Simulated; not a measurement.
C4H5F can be A, `CC1C=C1F`, or B, `CC1(F)C=C1`.

Calculated with an electronic-structure code (gas phase, PBE0-D4/def2-TZVP geometries, no zero-point term in ΔE). CCSD(T)/CBS is the MP2 limit (def2-TZVPP, def2-QZVPP) plus CCSD(T) − MP2 in def2-TZVPP, frozen cores. Functionals use def2-TZVPP. B3LYP here is the variant with VWN-RPA as its local correlation; programs differ in this.

(1) Which is lower in electronic energy at CCSD(T)/CBS, and by how much? (Estimate.)

(2) Give E(B) − E(A) in kcal/mol with CCSD(T)/def2-SVP, CCSD/def2-TZVPP, B2PLYP, LDA (SPW92), B3LYP-D4, MP2/def2-TZVPP, PBE-D4. (Best estimate.)

(3) Does the order hold for the free energy at 298.15 K (harmonic terms from PBE0-D4)? (An estimate is asked.)

Largest T1 diagnostic: 0.011.

Results:

(1) The program gave: B, by 13.3 kcal/mol.

(2) The program gave: CCSD(T)/def2-SVP -11.0, CCSD/def2-TZVPP -12.7, B2PLYP -12.5, LDA (SPW92) -11.1, B3LYP-D4 -12.4, MP2/def2-TZVPP -12.4, PBE-D4 -10.9. None reverses the order clearly.

(3) The calculation gave: Yes: G(B) − G(A) = -13.5 kcal/mol.

From BLYP to BHLYP (50 % exact exchange), in def2-TZVPP and without D4, E(B) − E(A) moves by −2.1 kcal/mol. In def2-TZVPP, CCSD(T) changes the Hartree–Fock value by +2.2 kcal/mol (the triples alone add +0.4 kcal/mol) and MP2 changes it by +2.0 kcal/mol.

Wall times of runs on species here (10 atoms): PBE-D4/def2-TZVPP single point (2 runs), 3.5 to 3.6 s each; B3LYP-D4/def2-TZVPP single point (2 runs), 5.5 to 7 s each; MP2/def2-QZVPP single point (2 runs), 27 to 33 s each; PBE0-D4/def2-TZVP vibrational analysis (2 runs), 2.9 to 3.4 min each. They ran on 2 threads of Arm Neoverse V1. The hosts were shared with other jobs. The program was a development build.
